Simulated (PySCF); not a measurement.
Species: C4H7O (charge -1).
Structure used (PBE0-D3(BJ)/def2-SVP), in Å, numbered top down from 1:
```xyz
12
C4H7O angstrom
C     -1.3807    1.4807   -0.0490
C     -0.0864    0.9904   -0.1004
O      0.9966    1.5923    0.1371
C      0.0638   -0.4985   -0.5069
C      0.9710   -1.2351    0.4669
H     -1.5582    2.5310    0.2103
H     -2.2435    0.8483   -0.2821
H     -0.9159   -0.9983   -0.6052
H      0.5415   -0.5154   -1.5064
H      0.4706   -1.3770    1.4409
H      1.8493   -0.5905    0.6345
H      1.2995   -2.2252    0.1025
```

A calculation gives these core lines: C 1s: 283.20 (area 1), 285.43 (area 1), 285.77 (area 1), 286.01 (area 1) eV; O 1s: 529.79 eV.

Theory: delta-SCF UKS SCAN, pcX-2 on the ionised atom, pcseg-1 elsewhere, spin-free X2C (PySCF). The structure is a single PBE0-D3(BJ)/def2-SVP conformer in the gas phase; no vibrational or solvent corrections. The geometry's basis has no diffuse functions, a weakness for an anion.

(1) Assign the C 1s lines to atoms.

Results:

(1) 283.20 eV: C1 (carbon bonded to C and 2 H); 285.43 eV: C4 (allylic carbon); 285.77 eV: C2 (vinylic carbon bearing oxygen); 286.01 eV: C5 (methyl carbon). Lowest listed C 1s: C1, bonded to C (double bond) and 2 H. Highest, 2.81 eV above it: C5, bonded to C and 3 H. Summing the Pauling electronegativity differences to the bonded atoms, each weighted by its formal bond order, gives -0.70 for the lowest site and -1.05 for the highest; the largest sum, +0.89, belongs to C2, 0.24 eV below the top. The smallest sum, -1.05, belongs to C5, 2.81 eV above the lowest.

Bonded neighbours of each site: C1: C (double bond) and 2 H; C2: O, C (double bond) and C; O3: C; C4: 2 C and 2 H; C5: C and 3 H.

**Question.** Which photon wavelength matches the C 1s of C1 threshold?

**Answer.** λ = hc/E = 12398.42 eV Å / 283.20 eV = 43.780 Å.

The unrestricted hole states depart most from a pure doublet (⟨S²⟩ = 0.75; over 0.85 named) for C 1s of C2 (0.93), which makes this value less certain. The species carries charge -1, so core ionisation leaves a neutral species. The basis sets have no added diffuse functions.

The PySCF run behind this (12 atoms in its input) needed 35 s of wall time on one thread (processor not recorded).
